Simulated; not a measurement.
in.yaml

```yaml
crystal:
  periodic: [false, false, false]
  atoms:
    - {symbol: Sn, position_ang: [0.000000, 0.000000, 0.000000]}
    - {symbol: H, position_ang: [0.000000, 0.000000, -0.876038]}
    - {symbol: H, position_ang: [0.000000, 0.000000, 0.876038]}
basis:
  gaussian: {orbitals: def2-TZVP}
total_charge: 1
magnetization: {spin_polarized: false, initial_magnetization: 1}
correlation: {method: bccd, electrons: outside_noble_gas, diis_vectors: 4}
scf: {omitted_lower_state_checks: [cluster_reference]}
output: {forces: true}
```

```sh
$ dft run in.yaml --threads 1 --pin off --events-out ev --progress --plain --max-ram 2393MiB
```

Problem. What does the program do with this input?

Solution. Converged. The input was made wrong on purpose (coordinates in the wrong unit), so the run isn't a sound calculation of what was asked.
```
these checks for a lower state are left out or cut short: cluster_reference
578 factors; integrals over basis functions are off by at most 4.7e-4 eV
mean field evaluation 1: about -5787.7659 eV, gradient 1.3e1 eV
mean field evaluation 2: about -5787.8541 eV, gradient 1.3e1 eV
mean field evaluation 4: about -5788.1979 eV, gradient 1.0e0 eV
mean field evaluation 8: about -5788.1996 eV, gradient 3.6e-4 eV
mean field evaluation 16: about -5788.1996 eV, gradient 1.0e-3 eV
mean field -5788.19964416 eV, -212.7124135403 hartree, gradient 3.0e-6 eV, S^2 0.750000; 2 other end points of the search recorded, 0 dependent functions left out
9 core orbitals not correlated: weight in the atoms' cores, before any rotation towards them, 0.959 or more for the frozen orbitals, at most 0.029 for the correlated occupied ones
reference -5788.19964416 eV, -212.7124135403 hartree; 3, 2 occupied and 50, 51 virtual orbitals, 578 factors
second order -1.72742943 eV of doubles, -0.04919587 eV of singles
cycle   1  -2.08604708 eV  change   -3.1e-1 eV  update   3.6e-2
cycle   2  -2.17712973 eV  change   -9.1e-2 eV  update   1.1e-2
cycle   3  -2.17860835 eV  change   -1.5e-3 eV  update   1.8e-3
cycle   4  -2.17866102 eV  change   -5.3e-5 eV  update   3.1e-4
cycle   5  -2.17861269 eV  change    4.8e-5 eV  update   8.2e-5
cycle   6  -2.17862502 eV  change   -1.2e-5 eV  update   2.0e-5
cycle   7  -2.17862978 eV  change   -4.8e-6 eV  update   6.0e-6
cycle   8  -2.17862920 eV  change    5.8e-7 eV  update   1.2e-6
the calculation of the forces begins
Total energy: -5790.37827336 eV, -212.7924766867 hartree
Atom 0 at     0.000000     0.000000     0.000000 Å, force    -0.000000     0.000000     0.000000 eV/Å
Atom 1 at     0.000000     0.000000    -0.876038 Å, force    -0.000000    -0.000000   -94.568774 eV/Å
Atom 2 at     0.000000     0.000000     0.876038 Å, force     0.000000    -0.000000    94.568774 eV/Å
Dipole moment:     0.000000     0.000000    -0.000000 e Å
Checks for a lower state left out: cluster_reference
```

Cost: the BCCD/def2-TZVP run behind this (3 atoms in its input) needed 4.4 s on one thread of Arm Neoverse V1. The host was shared, so the time is rough. The program was a development build.
